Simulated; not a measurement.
## Which is lower?

Two relaxed structures of C3H2S, closed shell (PBE0-D4/def2-TZVP; forces vanish, vibrations not checked).

A:

```
6
angstrom
S -1.5299 1.8618 1.4235
C -0.8443 0.7552 0.5563
C -0.2887 -0.1416 -0.1464
C 0.2868 -1.0707 -0.8747
H 1.2425 -1.5082 -0.5921
H -0.1678 -1.4419 -1.7911
```

B:

```xyz
6
angstrom
S -1.8340 1.1426 0.9742
C -0.5863 0.3651 0.3113
C 0.7880 0.0326 0.2465
C -0.0253 -0.5077 -0.6515
H 1.7950 0.1252 0.6262
H -0.1374 -1.1579 -1.5067
```

Computed with an electronic-structure code (basis: def2-TZVPP); correlated methods freeze the cores. B3LYP uses VWN-RPA correlation.

Which structure is lower at CCSD(T), and by how much? (An estimate is asked for; the value comes from the calculation.)

The calculation gives: A, by 40.2 kJ/mol (electronic energy, against the other). By their contacts, A is C₃H₂S (C=C=C=S) and B is C₃H₂S (S=c1cc1).

All methods give the same order:

```json
{"method": "PBE-D4", "E(B) − E(A) (kJ/mol)": "46.2"}
{"method": "r2SCAN-D4", "E(B) − E(A) (kJ/mol)": "42.4"}
{"method": "PBE0-D4", "E(B) − E(A) (kJ/mol)": "23.9"}
{"method": "B3LYP-D4", "E(B) − E(A) (kJ/mol)": "50.2"}
{"method": "wB97M-V", "E(B) − E(A) (kJ/mol)": "20.0"}
{"method": "HF", "E(B) − E(A) (kJ/mol)": "1.8"}
{"method": "MP2", "E(B) − E(A) (kJ/mol)": "32.1"}
{"method": "CCSD", "E(B) − E(A) (kJ/mol)": "30.2"}
{"method": "CCSD(T)", "E(B) − E(A) (kJ/mol)": "40.2"}
```

The T1 diagnostic stays at or below 0.019. The restricted Hartree–Fock reference is unstable towards an unrestricted one at one or more of these structures.

For scale, one of the runs: CCSD(T)/def2-TZVPP, 163 basis functions, launched by `dft run in.yaml --threads 2 --pin off --events-out ev --progress --plain --max-ram 4352MiB`. Time: 24 s of wall clock on 2 CPU threads of an Intel Xeon Platinum 8259CL; the host was shared. Peak host memory: 1.2 GiB.
